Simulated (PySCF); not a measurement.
PySCF input (CCSD(T)/cc-pVDZ):

```python
from pyscf import gto, scf, mp, cc as ccmod

mol = gto.M(
    atom='''
    N     0.00000000    0.00000000    0.00000000
    ''',
    basis='cc-pvdz',
    charge=0,
    spin=3,
    symmetry='D2h',
    verbose=4,
)

mf = scf.UHF(mol)
mf.conv_tol = 1e-10
mf.max_cycle = 100
mf.kernel()
mp2 = mp.MP2(mf, frozen=1).run()
cc = ccmod.CCSD(mf, frozen=1)
cc.max_cycle = 100
cc.kernel()
et = cc.ccsd_t()
print(f'E(CCSD(T)) = {cc.e_tot + et:.9f}')
```

Output:

```
PySCF version 2.14.0

[INPUT] verbose = 4
[INPUT] num. atoms = 1
[INPUT] num. electrons = 7
[INPUT] charge = 0
[INPUT] spin (= nelec alpha-beta = 2S) = 3
[INPUT] symmetry D2h subgroup None
[INPUT] Mole.unit = angstrom
[INPUT] Symbol           X                Y                Z      unit          X                Y                Z       unit  Magmom
[INPUT]  1 N      0.000000000000   0.000000000000   0.000000000000 AA    0.000000000000   0.000000000000   0.000000000000 Bohr   0.0

nuclear repulsion = 0
point group symmetry = SO3, use subgroup D2h
symmetry origin: [0. 0. 0.]
symmetry axis x: [1. 0. 0.]
symmetry axis y: [0. 1. 0.]
symmetry axis z: [0. 0. 1.]
num. orbitals of irrep Ag = 5
num. orbitals of irrep B1g = 1
num. orbitals of irrep B2g = 1
num. orbitals of irrep B3g = 1
num. orbitals of irrep B1u = 2
num. orbitals of irrep B2u = 2
num. orbitals of irrep B3u = 2
number of shells = 5
number of NR pGTOs = 26
number of NR cGTOs = 14
basis = cc-pvdz
ecp = {}

******** <class 'pyscf.scf.uhf_symm.SymAdaptedUHF'> ********
method = SymAdaptedUHF
initial guess = minao
damping factor = 0
level_shift factor = 0
DIIS = <class 'pyscf.scf.diis.CDIIS'>
diis_start_cycle = 1
diis_space = 8
diis_damp = 0
SCF conv_tol = 1e-10
SCF conv_tol_grad = None
SCF max_cycles = 100
direct_scf = True
direct_scf_tol = 1e-13
number electrons alpha = 5  beta = 2
Freeze 0 electrons in irreps []
    7 free electrons in irreps Ag B1g B2g B3g B1u B2u B3u
Set gradient conv threshold to 1e-05
init E= -53.7812620947964
alpha HOMO (B1u) = -0.160421043854028  LUMO (B2u) = 0.988904214539835
beta  HOMO (Ag) = -0.91540694260975  LUMO (B2u) = -0.160421043854029

WARN: HOMO -0.160421043854028 >= LUMO -0.160421043854029

WARN: alpha-B1u HOMO -0.160421043854028 > system LUMO -0.160421043854029

WARN: alpha-B2u HOMO -0.160421043854029 > system LUMO -0.160421043854029

WARN: alpha-B3u HOMO -0.160421043854029 > system LUMO -0.160421043854029

cycle= 1 E= -54.349030388209  delta_E= -0.568  |g|= 0.245  |ddm|= 0.847
alpha HOMO (B2u) = -0.622205320829136  LUMO (B3u) = 0.828118689639305
beta  HOMO (Ag) = -0.840859468719239  LUMO (B3u) = 0.0880489310513738
  HOMO = -0.622205320829  LUMO = 0.0880489310514  gap/eV = 19.32700
cycle= 2 E= -54.3885354526416  delta_E= -0.0395  |g|= 0.0588  |ddm|= 0.281
alpha HOMO (B1u) = -0.560542179379911  LUMO (B3u) = 0.881035127235595
beta  HOMO (Ag) = -0.740271339870926  LUMO (B2u) = 0.165277856555518
  HOMO = -0.56054217938  LUMO = 0.165277856556  gap/eV = 19.75057
cycle= 3 E= -54.3906867679087  delta_E= -0.00215  |g|= 0.021  |ddm|= 0.0711
alpha HOMO (B2u) = -0.563914235926589  LUMO (B3u) = 0.880062291319979
beta  HOMO (Ag) = -0.725756325087596  LUMO (B1u) = 0.167692937356711
  HOMO = -0.563914235927  LUMO = 0.167692937357  gap/eV = 19.90805
cycle= 4 E= -54.39111271459  delta_E= -0.000426  |g|= 0.00151  |ddm|= 0.0437
alpha HOMO (B3u) = -0.563908375197505  LUMO (B2u) = 0.879604173049311
beta  HOMO (Ag) = -0.724827654398227  LUMO (B2u) = 0.167599999523901
  HOMO = -0.563908375198  LUMO = 0.167599999524  gap/eV = 19.90536
cycle= 5 E= -54.3911145459195  delta_E= -1.83e-06  |g|= 0.000158  |ddm|= 0.00291
alpha HOMO (B2u) = -0.563896322214821  LUMO (B3u) = 0.879653081449647
beta  HOMO (Ag) = -0.724827988559173  LUMO (B3u) = 0.167613159642772
  HOMO = -0.563896322215  LUMO = 0.167613159643  gap/eV = 19.90539
cycle= 6 E= -54.3911145621969  delta_E= -1.63e-08  |g|= 2.44e-06  |ddm|= 0.000242
alpha HOMO (B1u) = -0.563895882951176  LUMO (B2u) = 0.879649441898182
beta  HOMO (Ag) = -0.724827355507062  LUMO (B3u) = 0.167611371693857
  HOMO = -0.563895882951  LUMO = 0.167611371694  gap/eV = 19.90533
cycle= 7 E= -54.3911145621998  delta_E= -2.97e-12  |g|= 2.52e-08  |ddm|= 2.91e-06
alpha HOMO (B2u) = -0.563895882993263  LUMO (B2u) = 0.879649482552576
beta  HOMO (Ag) = -0.724827412885082  LUMO (B3u) = 0.167611385315972
  HOMO = -0.563895882993  LUMO = 0.167611385316  gap/eV = 19.90533
Extra cycle  E= -54.3911145621998  delta_E= 2.84e-14  |g|= 5.07e-09  |ddm|= 2.96e-08
converged SCF energy = -54.3911145621998  <S^2> = 3.7540306  2S+1 = 4.0020148

******** <class 'pyscf.mp.ump2.UMP2'> ********
nocc = (np.int64(4), np.int64(1)), nmo = (13, 13)
frozen orbitals 1
E(UMP2) = -54.4618550853879  E_corr = -0.070740523188119
E(SCS-UMP2) = -54.457438242757  E_corr = -0.0663236805572233
E_corr(same-spin) = -0.0214210930021379
E_corr(oppo-spin) = -0.0493194301859812

******** <class 'pyscf.cc.uccsd.UCCSD'> ********
CC2 = 0
CCSD nocc = (np.int64(4), np.int64(1)), nmo = (13, 13)
frozen orbitals 1
max_cycle = 100
direct = 0
conv_tol = 1e-07
conv_tol_normt = 1e-06
diis_space = 6
diis_start_cycle = 0
diis_start_energy_diff = 1e+09
Init t2, MP2 energy = -0.0707405231473681
Init E_corr(UCCSD) = -0.0707405231473681
cycle = 1  E_corr(UCCSD) = -0.0833724967024415  dE = -0.0126319736  norm(t1,t2) = 0.0280025
cycle = 2  E_corr(UCCSD) = -0.0858636932684248  dE = -0.00249119657  norm(t1,t2) = 0.00799675
cycle = 3  E_corr(UCCSD) = -0.0867903817119982  dE = -0.000926688444  norm(t1,t2) = 0.00301922
cycle = 4  E_corr(UCCSD) = -0.086757095341267  dE = 3.32863707e-05  norm(t1,t2) = 0.000501651
cycle = 5  E_corr(UCCSD) = -0.0867598205440071  dE = -2.72520274e-06  norm(t1,t2) = 9.39754e-05
cycle = 6  E_corr(UCCSD) = -0.0867597196748353  dE = 1.00869172e-07  norm(t1,t2) = 1.42297e-05
cycle = 7  E_corr(UCCSD) = -0.0867598641991026  dE = -1.44524267e-07  norm(t1,t2) = 8.94042e-07
cycle = 8  E_corr(UCCSD) = -0.0867598348079705  dE = 2.93911321e-08  norm(t1,t2) = 1.30609e-07
UCCSD converged
E(UCCSD) = -54.47787439700777  E_corr = -0.08675983480797053
UCCSD(T) correction = -0.000627349545566895
E(CCSD(T)) = -54.478501747
```
